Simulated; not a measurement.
Input file:

```yaml
crystal:
  periodic: [false, false, false]
  atoms:
    - {symbol: Ga, position_ang: [0.000000, 0.151489, 1.932551]}
    - {symbol: Ga, position_ang: [0.000000, -0.335749, -0.649438]}
    - {symbol: P, position_ang: [0.000000, 0.374792, -2.899333]}
    - {symbol: H, position_ang: [0.000000, 1.228698, 0.338030]}
basis:
  gaussian: {orbitals: 6-31G}
magnetization: {spin_polarized: true, initial_magnetization: 4}
correlation: {method: mp2, electrons: outside_noble_gas}
```

```sh
$ dft run in.yaml --threads 1 --pin off --events-out ev --progress --plain --max-ram 2393MiB
```

Log:

```
672 factors; integrals over basis functions are off by at most 3.3e-4 eV
mean field evaluation 1: about -113934.3620 eV, gradient 6.0e0 eV
mean field evaluation 2: about -113934.4092 eV, gradient 6.1e0 eV
mean field evaluation 4: about -113935.2505 eV, gradient 1.7e0 eV
mean field evaluation 8: about -113935.3578 eV, gradient 3.2e-1 eV
mean field evaluation 16: about -113935.3704 eV, gradient 3.5e-6 eV
mean field evaluation 32: about -113935.3562 eV, gradient 4.3e-1 eV
mean field -113935.37036797 eV, -4187.0476328552 hartree, gradient 3.5e-6 eV, S^2 6.064778; 8 other end points of the search recorded, 0 dependent functions left out
33 core orbitals not correlated: weight in the atoms' cores, before any rotation towards them, 0.994 or more for the frozen orbitals, at most 0.004 for the correlated occupied ones
reference -113935.37036797 eV, -4187.0476328552 hartree; 8, 4 occupied and 32, 36 virtual orbitals, 672 factors
second order -2.27237713 eV of doubles, -0.00000000 eV of singles
Total energy: -113937.64274510 eV, -4187.1311411744 hartree
```

Ran on 1 thread of Intel Xeon Platinum 8375C, shared host: 6.5 s wall, 0.21 GiB peak host memory.
